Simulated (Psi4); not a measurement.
**BLYP/6-311+G(d,p) run of CH5FSi (SMILES C[SiH2]F)**

Aim: the vertical electron affinity of CH5FSi at BLYP/6-311+G**, from 2 runs. 

The results are computed with Psi4 1.11.

6 further runs of the same task are left out: 3 that didn't finish, 3 set aside as unsound or not needed. Runs told in other sessions of the task aren't counted.

## 1. The molecule

CH5FSi has 8 atoms, charge 0, and is taken as a singlet. As SMILES, `C[SiH2]F`. The shape is that of a PBE0-D4/def2-TZVP optimisation.

Bond lengths: C1–Si2 1.853 Å, Si2–F3 1.604 Å, C1–H4 1.092 Å, C1–H5 1.094 Å, C1–H6 1.092 Å, Si2–H7 1.485 Å, Si2–H8 1.485 Å. Some angles: C1–Si2–F3 109.4°, C1–Si2–H7 111.5°, C1–Si2–H8 111.5°, F3–Si2–H7 107.3°, F3–Si2–H8 107.3°, Si2–C1–H4 111.0°, Si2–C1–H5 110.1°, Si2–C1–H6 111.1°, H7–Si2–H8 109.7°, H4–C1–H5 108.1°.

## 2. Energy and gradient at BLYP/6-311+G(d,p)

Input file job.py:

```python
import psi4

psi4.set_memory('1600 MB')
psi4.set_num_threads(1)
psi4.set_output_file('run.log', False)

molecule = psi4.geometry("""
0 1
C     -0.98530320     1.32337521    -0.82581032
Si     0.84735319    -1.21320417     0.74681976
F      3.67835190    -1.22756609    -0.33788303
H     -1.06278197     1.02517642    -2.86690350
H     -2.92283940     1.34775267    -0.10676953
H     -0.14588686     3.17530681    -0.46940797
H      1.01799546    -0.79519675     3.51621340
H     -0.25265638    -3.74392540     0.23810549
units bohr
symmetry c1
""")

psi4.set_options({
    'basis': '6-311+G**',
    'reference': 'rks',
    'puream': True,
    'e_convergence': 1e-09,
    'd_convergence': 1e-08,
    'scf_type': 'pk',
    'dft_radial_points': 99,
    'dft_spherical_points': 590,
})

energy_value = psi4.gradient('blyp', molecule=molecule)
print('gradient / Eh bohr^-1')
print(energy_value.np.round(6))
```

On the command line:

```console
python job.py
```

run.log:

```text
[...]
  Running in c1 symmetry.
[...]
  Nuclear repulsion =  115.959115480258006
[...]
  Multiplicity = 1
[...]
  Nalpha       = 17
  Nbeta        = 17
[...]
    Number of basis functions: 104
[...]
   @RKS iter   1:  -430.04883466397683   -8.62256e-02   1.00269e-02 ADIIS/DIIS
[...]
   @RKS iter  11:  -430.52271960478413   -3.81988e-11   8.41931e-09 DIIS
[...]
    Orbital Energies [Eh]
    ---------------------
    Doubly Occupied:
       1A    -65.474933     2A    -24.262844     3A     -9.898870
       4A     -5.077513     5A     -3.498008     6A     -3.493524
       7A     -3.493034     8A     -1.076706     9A     -0.642736
      10A     -0.484258    11A     -0.398959    12A     -0.391196
      13A     -0.376964    14A     -0.363215    15A     -0.360330
      16A     -0.290569    17A     -0.287014
[...]
  @RKS Final Energy:  -430.52271960478413
   => Energetics <=
    Nuclear Repulsion Energy =            115.9591154802580064
    One-Electron Energy =                -825.5188495468505607
    Two-Electron Energy =                 317.7515716510607717
    DFT Exchange-Correlation Energy =     -38.7145571892523037
    Empirical Dispersion Energy =           0.0000000000000000
    VV10 Nonlocal Energy =                  0.0000000000000000
    Total Energy =                       -430.5227196047841289
[...]
 Multipole Moments:
 ------------------------------------------------------------------------------------
     Multipole            Electronic (a.u.)      Nuclear  (a.u.)        Total (a.u.)
 ------------------------------------------------------------------------------------
 L = 1.  Multiply by 2.5417464519 to convert [e a0] to [Debye]
 Dipole X            :          5.2424455           -5.9361325           -0.6936871
 Dipole Y            :         -2.1136685            2.3560106            0.2423421
 Dipole Z            :         -0.1287758            0.1798230            0.0510472
 Magnitude           :                                                    0.7365713
[...]
  -Total Gradient:
     Atom            X                  Y                   Z
    ------   -----------------  -----------------  -----------------
       1        0.001425168882    -0.002270606631     0.001436675639
       2        0.022298446598     0.004703744274    -0.012850956549
       3       -0.028572996127     0.000349106586     0.010745347863
       4        0.000618726116     0.000106640523     0.004617280683
       5        0.004611271457    -0.000565540461    -0.001262887289
       6       -0.001320533944    -0.004411804604    -0.000443293121
       7       -0.000170968530    -0.000392004744    -0.002701337207
       8        0.001059117628     0.002480808808     0.000478926714
[...]
```

Standard output:

```text
gradient / Eh bohr^-1
[[ 0.001425 -0.002271  0.001437]
 [ 0.022298  0.004704 -0.012851]
 [-0.028573  0.000349  0.010745]
 [ 0.000619  0.000107  0.004617]
 [ 0.004611 -0.000566 -0.001263]
 [-0.001321 -0.004412 -0.000443]
 [-0.000171 -0.000392 -0.002701]
 [ 0.001059  0.002481  0.000479]]
```

Wall time 41 s (1 thread of Intel Xeon Platinum 8259CL at 2.50GHz (Skylake/Cascade Lake), shared host); peak memory 0.67 GiB.

## 3. The doublet anion: the energy at UBLYP/6-311+G(d,p)

Input file ch5fsi.in:

```
memory 1.6 GB

molecule {
  -1 2
  C     -0.521400     0.700300    -0.437000
  Si     0.448400    -0.642000     0.395200
  F      1.946500    -0.649600    -0.178800
  H     -0.562400     0.542500    -1.517100
  H     -1.546700     0.713200    -0.056500
  H     -0.077200     1.680300    -0.248400
  H      0.538700    -0.420800     1.860700
  H     -0.133700    -1.981200     0.126000
  symmetry c1
  no_reorient
  no_com
}

set basis 6-311+G**
set reference uks
set puream true
set e_convergence 1e-09
set d_convergence 1e-08
set scf_type pk
set dft_radial_points 99
set dft_spherical_points 590
set maxiter 100

e, wfn = energy("blyp", return_wfn=True)
oeprop(wfn, "WIBERG_LOWDIN_INDICES", "DIPOLE", "QUADRUPOLE")
```

On the command line:

```console
psi4 ch5fsi.in ch5fsi.out -n 1
```

ch5fsi.out:

```text
[...]
  Running in c1 symmetry.
[...]
  Nuclear repulsion =  115.959115419017664
[...]
  Multiplicity = 2
[...]
  Nalpha       = 18
  Nbeta        = 17
[...]
    Number of basis functions: 104
[...]
   @UKS iter   1:  -429.80656284487731    1.56047e-01   1.10118e-02 DIIS/ADIIS
[...]
   @UKS iter  18:  -430.48507802447267   -1.10845e-11   3.77013e-09 DIIS
[...]
   @S^2 Observed:                7.500915443E-01
[...]
    Orbital Energies [Eh]
    ---------------------
    Alpha Occupied:
       1A    -65.325337     2A    -24.124130     3A     -9.738487
       4A     -4.928042     5A     -3.348804     6A     -3.344245
       7A     -3.343126     8A     -0.938785     9A     -0.485334
      10A     -0.341211    11A     -0.255265    12A     -0.247886
      13A     -0.235218    14A     -0.211624    15A     -0.206047
      16A     -0.145347    17A     -0.136720    18A      0.092178
    Alpha Virtual:
      19A      0.103359    20A      0.116009    21A      0.119828
      22A      0.148164    23A      0.156402    24A      0.168175
      25A      0.184238    26A      0.198940    27A      0.206305
[...]
  @UKS Final Energy:  -430.48507802447267
   => Energetics <=
    Nuclear Repulsion Energy =            115.9591154190176638
    One-Electron Energy =                -830.5077940582641531
    Two-Electron Energy =                 322.8772589043468315
    DFT Exchange-Correlation Energy =     -38.8136582895729561
    Empirical Dispersion Energy =           0.0000000000000000
    VV10 Nonlocal Energy =                  0.0000000000000000
    Total Energy =                       -430.4850780244726707
  UHF NO Occupations:
  HONO-2 :   16  A 1.9999938
  HONO-1 :   17  A 1.9999763
[...]
 Multipole Moments:
 ------------------------------------------------------------------------------------
     Multipole            Electronic (a.u.)      Nuclear  (a.u.)        Total (a.u.)
 ------------------------------------------------------------------------------------
 L = 1.  Multiply by 2.5417464519 to convert [e a0] to [Debye]
 Dipole X            :        -34.9062907           35.6901235            0.7838328
 Dipole Y            :         18.7323934          -19.0835883           -0.3511948
 Dipole Z            :         -2.7425227            2.7709054            0.0283827
 Magnitude           :                                                    0.8593819
 L = 2.  Multiply by 1.3450342976 to convert [e a0^2] to [Debye ang]
 Quadrupole XX       :       -187.8187337          148.4434217          -39.3753120
 Quadrupole XY       :         68.5286034          -68.2101288            0.3184746
[...]
```

It took 59 s on 1 thread of Intel Xeon Platinum 8259CL at 2.50GHz (Skylake/Cascade Lake), shared host; peak memory 0.68 GiB.

## 4. Results

At BLYP/6-311+G**:

| quantity | value |
| --- | --- |
| singlet CH5FSi: total energy | -430.52272 Eh |
| singlet CH5FSi: dipole moment | 1.87 D |
| singlet CH5FSi: HOMO energy | -7.81 eV |
| singlet CH5FSi: LUMO energy | -0.51 eV |
| singlet CH5FSi: HOMO–LUMO gap | 7.30 eV |
| singlet CH5FSi: largest force on an atom | 1.570 eV/Å |
| doublet anion: total energy | -430.48508 Eh |
| doublet anion: HOMO energy (highest over α and β) | 2.51 eV |
| doublet anion: LUMO energy (lowest over α and β) | 2.81 eV |
| doublet anion: ⟨S²⟩ | 0.750 |
| vertical electron affinity (to the doublet anion) | -1.024 eV |

**Reading.** The anion lies 1.02 eV (99 kJ/mol) above the neutral: the electron isn't bound at this level, and such a value depends on the basis. The largest force (singlet CH5FSi) is 1.57 eV/Å: the shape isn't a stationary point for this species at this level. The HOMO (doublet anion) lies at positive energy, 2.51 eV, from the functional's self-interaction, a short basis or an electron that isn't bound; only total energies against the neutral tell.
